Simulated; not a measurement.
Input:

Input:
```yaml
crystal:
  periodic: [false, false, false]
  atoms:
    - {symbol: Be, position_ang: [-0.00000000, -0.00000000, -0.26442914]}
    - {symbol: H, position_ang: [0.00000000, 0.00000000, 1.05771654]}
basis:
  gaussian:
    orbitals: def2-TZVPD
hamiltonian:
  xc: {name: CAM-B3LYP}
total_charge: 1
output: {forces: true}
```

**Question.** Which total energy does the run end on?

**Answer.** -14.92726 Eh (CAM-B3LYP/def2-TZVPD). The basis has 31 functions.
